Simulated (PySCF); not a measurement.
Method: PBE-D3(BJ)/def2-TZVP // B3LYP-D3(BJ)/def2-TZVP in PySCF. Gas-phase values, no solvent. One relaxed conformer stands for a flexible species; it need not be the lowest. Excitations are Tamm–Dancoff values on a coarser integration grid. The basis has no diffuse functions, so Rydberg states are missing or too high.

Reference species (SMILES): `O/C=C/C` (C–C–O–H torsion 180°) (neutral, multiplicity 1).

```yaml
S1–T1 gap (TDA): 1.00 eV
T1 excitation (TDA): 4.25 eV
```

Changed species: `CC(C)=O`.

Q: Predict the effect on the S1–T1 gap (TDA) and T1 excitation (TDA).

A: the S1–T1 gap (TDA) falls by 0.37 eV, to 0.63 eV; the T1 excitation (TDA) falls by 0.55 eV, to 3.70 eV.
